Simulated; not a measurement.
System: rock-salt SrS. Method: RPBE (PAW).

Input:

Input:
```yaml
crystal:
  lattice:
    - [0.0, 3.1283664467, 3.1283664467]
    - [3.1283664467, 0.0, 3.1283664467]
    - [3.1283664467, 3.1283664467, 0.0]
  atoms:
    - { symbol: Sr, position: [0.0, 0.0, 0.0] }
    - { symbol: S, position: [0.5, 0.5, 0.5] }
basis:
  ecutwfc: 520
  ecutrho_ratio: 4
  xc_grid: 2
kpoints:
  mp_grid: { grid: [10, 10, 10] }
hamiltonian:
  xc: rpbe
  dispersion: none
  pseudopotentials: { kind: paw }
scf:
  occupations: { method: fermi_dirac, width: 0.01 }
  convergence: { dr2_threshold: 0.0000000002 }
output:
  forces: true
  stress: true
  eigenvalues: true
```

The run printed, among other lines:

```
Crystal: 2 atoms, lattice volume = 61.233 Å³
Basis set: ecut = 520 eV, 1639 PW (Γ), exchange–correlation on 72×72×72 points (8 copies of the dense FFT grid, shifted against one another)
Bands: 12, of which v1, the nominal top of the filled ones, is band 8 counted from 1 (7 counted from 0)
Symmetry: 48 space group operations
Space group: Fm-3m (ITA 225), of the structure as read, at distance tolerance 3.9e-5 Å
k-points: 47 of 1000
Functional: x = rpbe, c = pbe(β = 0.06672455060314922)
SCF iter   1: F=—  HF=-4460.797257 eV  |F-HF|=—  |Δ(HF+E_count)|=         —  Δρ=2.13e-3  dr2=3.16e-3
SCF iter   2: F=—  HF=-4460.798109 eV  |F-HF|=—  |Δ(HF+E_count)|=   8.53e-4  Δρ=1.13e-3  dr2=4.22e-4
  ...
SCF iter   7: F=—  HF=-4460.798251 eV  |F-HF|=—  |Δ(HF+E_count)|=   1.56e-9  Δρ=8.77e-7  dr2=4.32e-10
SCF iter   8: F=-4460.798251 eV  HF=-4460.798251 eV  |F-HF|=4.82e-11  |Δ(HF+E_count)|=  2.02e-10  Δρ=2.95e-7  dr2=5.55e-11
SCF 1 converged in 8 iterations: F = -4460.798251 eV  dr2 = 5.55e-11
SCF converged after 8 iterations
Free energy (F): -4460.798251 eV
Internal energy: -4460.798251 eV  (E = F + TS)
E sigma→0 (E₀):  -4460.798251 eV
Fermi energy:    6.278276 eV
--- Forces (eV/Å), atoms counted from 1 ---
  atom   1  Sr    -0.00000000     0.00000000     0.00000000
  atom   2  S      0.00000000    -0.00000000     0.00000000
--- Stress (GPa, compression-positive) ---
       -2.249694      -0.000000      -0.000000
        0.000000      -2.249694       0.000000
        0.000000      -0.000000      -2.249694
  P = ⅓ Tr σ = -2.2497 GPa (-22.497 kbar)
```

The cell is one volume of an energy–volume scan, off the minimum.

The PAW data were made under PBE.

Note: the negative pressure shows that the cell is stretched beyond this level's equilibrium volume, so its size isn't RPBE's prediction for SrS.
